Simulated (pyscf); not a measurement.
Structures and frequencies: ωB97X-D3(BJ)/def2-SVP in PySCF.

**Question.** Estimate by transition-state theory (the high-pressure limit) the rate constant of HN=SiH–Cl + H₂ → H₂N–SiH₂–Cl (singlet surface; H–H broken, H–N, H–Si formed) at 600 K, with ωB97M-D3(BJ)/def2-TZVP energies (ideal gas, 1 atm, RRHO with modes under 100 cm⁻¹ raised to 100, one conformer, R ln 2 for chiral ones without a mode under 150 cm⁻¹; no tunnelling).

**Answer.** The electronic barrier is 22.5 kcal/mol and the thermal terms add +17.4, so ΔG‡ = 40.0 kcal/mol. With k_BT/h = 1.25e+13 s⁻¹ and RT = 1.192 kcal/mol, and a volume of 8.18e-20 cm³ per molecule at 1 atm, k = 2.8e-21 cm³ molecule⁻¹ s⁻¹. The product is born with the 82 kcal/mol of the reverse barrier and needs collisions to keep. Wigner's tunnelling factor for 1186i cm⁻¹ would be 1.34. A shift of 1 kcal/mol in the barrier changes k by a factor 2.3. At the saddle there is also a short H–Si contact that neither side keeps. HN=SiH–Cl lies 26.4 kcal/mol over its isomer H₂N–Si:–Cl [singlet] (electronic energy, ωB97M-D3(BJ)/def2-TZVP). This is the saddle that the search found; another between the same sides may lie lower.
